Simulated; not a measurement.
Input file:

```yaml
crystal:
  periodic: [false, false, false]
  atoms:
    - {symbol: Ge, position_ang: [0.000000, 0.000000, 2.161900]}
    - {symbol: Ge, position_ang: [0.000000, 0.000000, -0.198500]}
    - {symbol: N, position_ang: [0.000000, 0.000000, -1.963400]}
basis:
  gaussian: {orbitals: cc-pVDZ}
total_charge: 1
magnetization: {spin_polarized: true, initial_magnetization: 4}
hamiltonian: {xc: hf}
output: {orbitals: {seedname: orbitals}}
```

```sh
$ dft run in.yaml --threads 1 --pin off --events-out ev --progress --plain --max-ram 2393MiB
```

Question: Roughly how long does this take on 1 thread of Arm Neoverse V2, shared host, and how much host memory?

Answer: 8.5 s wall and 0.2 GiB.

```
794 factors; integrals over basis functions are off by at most 6.2e-4 eV
mean field evaluation 1: about -114407.1905 eV, gradient 3.2e1 eV
mean field evaluation 2: about -114407.2002 eV, gradient 3.2e1 eV
mean field evaluation 4: about -114414.5485 eV, gradient 4.6e0 eV
mean field evaluation 8: about -114415.3910 eV, gradient 7.0e-1 eV
mean field evaluation 16: about -114415.4412 eV, gradient 3.2e-4 eV
mean field evaluation 32: about -114416.1572 eV, gradient 2.0e0 eV
mean field evaluation 64: about -114415.7029 eV, gradient 5.4e0 eV
mean field evaluation 96: about -114413.9060 eV, gradient 7.2e-1 eV
mean field evaluation 128: about -114415.3439 eV, gradient 1.0e0 eV
mean field evaluation 160: about -114415.3652 eV, gradient 8.2e-1 eV
mean field -114416.59770819 eV, -4204.7324114206 hartree, gradient 1.3e-5 eV, S^2 6.074750; 3 other end points of the search recorded, 0 dependent functions left out
reference -114416.59770819 eV, -4204.7324114206 hartree; 37, 33 occupied and 31, 35 virtual orbitals, 794 factors
Total energy: -114416.59770819 eV, -4204.7324114206 hartree
```
